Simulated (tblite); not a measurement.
C5H7O (doublet state).
Z-matrix (Å and degrees, GFN2-xTB geometry), rows numbered from 1:
```
C 
C   1  1.4205
O   2  1.2352  1  121.91
C   2  1.4889  1  116.64  3  -180.00
C   4  1.5124  2  117.39  1   146.46
C   5  1.4834  4   60.63  2   106.97
H   1  1.0759  2  119.28  3    -0.03
H   1  1.0747  2  121.95  3  -179.98
H   4  1.0817  2  115.58  1     0.03
H   5  1.0796  4  115.99  6  -108.69
H   5  1.0791  4  117.74  6   109.77
H   6  1.0792  4  117.76  5  -109.74
H   6  1.0796  4  115.94  5   108.65
```

Level: GFN2-xTB in tblite, geometry and Hessian alike; calculated harmonic values, unscaled, isolated species. This tight-binding method is rough: wavenumbers can miss measured ones by several per cent, in bad cases by 10 to 20. One conformer, not necessarily the lowest. Open shells enter through the occupations alone, without spin polarisation, and single modes of such species can be off by tens of per cent.

Harmonic wavenumbers (cm⁻¹): 59.6, 219.5, 225.7, 334.4, 352.7, 388.4, 576.8, 716.9, 773.3, 811.0, 864.8, 926.6, 966.0, 1009.1, 1066.4, 1071.4, 1078.3, 1085.5, 1155.1, 1190.3, 1261.0, 1361.0, 1386.4, 1414.2, 1469.5, 1542.3, 3060.6, 3087.1, 3089.7, 3098.6, 3108.4, 3117.2, 3161.6.

A = 7518, B = 2777, C = 2406 MHz; mass 83.050 u (most abundant isotopes); point group Cs, symmetry number 1; spin multiplicity 2.

Task: Zero-point energy?

Result: Half the sum of the wavenumbers: 22515 cm⁻¹ = 269.34 kJ/mol.

Task: What is S at 298.15 K and 1 bar for an ideal gas of classical rigid rotors and harmonic oscillators?

Result: Translation 163.97, rotation 109.88, vibration 58.23, spin (R ln 2) 5.76: S = 337.8 J/(mol K).

Task: And Cp and H(298.15 K) − H(0)?

Result: Cp = 106.76 J/(mol K), of which vibrations give 73.50 (their classical limit is 33 R = 274.4); H(298.15 K) − H(0) = 19.76 kJ/mol without the zero-point energy, 9.84 from vibrations.

Task: Blend soft modes into free rotors: weight 1/[1 + (100 cm⁻¹/ν̃)⁴] for the oscillator and the rest for a rotor with moment μB/(μ + B), μ = h/(8π²ν), B = 10⁻⁴⁴ kg m². What vibrational entropy results?

Result: 54.22 J/(mol K) in place of 58.23, which changes −T·S at 298.15 K by +1.20 kJ/mol.

Task: What must be added to the electronic energy to get the Gibbs energy at 298.15 K and 1 bar?

Result: ZPE + [H(298.15 K) − H(0)] − T·S = 269.34 + 19.76 − 100.73 = 188.37 kJ/mol.

Task: Which modes carry the vibrational entropy at 298.15 K?

Result: 59.6 cm⁻¹: 18.70; 219.5 cm⁻¹: 8.21; 225.7 cm⁻¹: 8.00; 334.4 cm⁻¹: 5.18; 352.7 cm⁻¹: 4.83; 388.4 cm⁻¹: 4.21 J/(mol K); the other 27 give 9.09 together.

Hindered rotation and anharmonicity are outside this model. Other conformers, if any are populated, would add a mixing term that is left out.

Timing: the GFN2-xTB harmonic vibrations run behind this (13 atoms in its input) took 0.19 s of wall time on one thread of Arm Neoverse V2. The host was shared, so the time is rough.
